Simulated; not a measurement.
Input (CCSD(T)/def2-QZVPPD):
A basis named .json is the Basis Set Exchange file of that set.

Input:
```yaml
crystal:
  periodic: [false, false, false]
  atoms:
    - {symbol: C, position_ang: [-0.55605097, 0.18033122, 0.03102555]}
    - {symbol: N, position_ang: [0.60071743, -0.32134114, -0.04481058]}
    - {symbol: H, position_ang: [-1.42101256, -0.48252082, -0.00491200]}
    - {symbol: H, position_ang: [-0.76996694, 1.24934935, 0.13218350]}
    - {symbol: H, position_ang: [1.32226330, 0.40057215, 0.00024922]}
basis:
  gaussian:
    orbitals: def2-QZVPPD.json
magnetization: {spin_polarized: true, initial_magnetization: 2}
correlation: {method: ccsd_t, electrons: outside_noble_gas}
```

End of the output:

```
mean field evaluation 64: about -2556.2413 eV, gradient 1.1e-1 eV
mean field evaluation 96: about -2553.8668 eV, gradient 3.2e-1 eV
mean field evaluation 128: about -2552.5928 eV, gradient 7.4e-4 eV
mean field evaluation 160: about -2555.9698 eV, gradient 5.1e0 eV
mean field evaluation 192: about -2553.8819 eV, gradient 1.0e-3 eV
mean field evaluation 224: about -2551.6007 eV, gradient 1.7e0 eV
mean field evaluation 256: about -2556.2485 eV, gradient 7.1e-3 eV
mean field evaluation 288: about -2552.4443 eV, gradient 6.9e0 eV
mean field evaluation 320: about -2553.0860 eV, gradient 2.2e0 eV
mean field -2556.24850840 eV, -93.9403999963 hartree, gradient 2.4e-6 eV, S^2 2.022404; 7 other end points of the search recorded, 0 dependent functions left out
determinant -2556.24850840 eV, -93.9403999963 hartree, with singles and doubles -2566.68690678 eV, -94.3240040614 hartree
determinant -2556.12177262 eV, -93.9357425423 hartree, with singles and doubles -2566.10216134 eV, -94.3025150628 hartree
determinant -2553.88191297 eV, -93.8534292184 hartree, with singles and doubles -2564.24800667 eV, -94.2343761352 hartree
2 core orbitals not correlated
reference -2556.24850840 eV, -93.9403999963 hartree; 7, 5 occupied and 216, 218 virtual orbitals, 1305 factors
too little memory for Intel AMX tiles; the run may be slower
second order -9.60022821 eV of doubles, -0.00000000 eV of singles
coupled cluster: 2.23 GiB planned
cycle   1  -10.19503362 eV  change    -1.1e0 eV  update   2.3e-2
cycle   2  -10.23173919 eV  change   -3.7e-2 eV  update   6.8e-3
cycle   3  -10.23320290 eV  change   -1.5e-3 eV  update   3.7e-3
cycle   4  -10.23570667 eV  change   -2.5e-3 eV  update   1.9e-3
cycle   5  -10.23828375 eV  change   -2.6e-3 eV  update   1.0e-3
cycle   6  -10.23904965 eV  change   -7.7e-4 eV  update   5.1e-4
cycle   7  -10.23931406 eV  change   -2.6e-4 eV  update   1.8e-4
cycle   8  -10.23933854 eV  change   -2.4e-5 eV  update   7.6e-5
cycle   9  -10.23929442 eV  change    4.4e-5 eV  update   3.3e-5
cycle  10  -10.23928940 eV  change    5.0e-6 eV  update   1.5e-5
perturbative correction -0.40975312 eV, -0.0150581495 hartree
Total energy: -2566.89755092 eV, -94.3317450908 hartree
```

This state (charge 0, triplet) is run at the relaxed geometry of the species with charge 0 and multiplicity 1, and is a spin state other than that species' own.
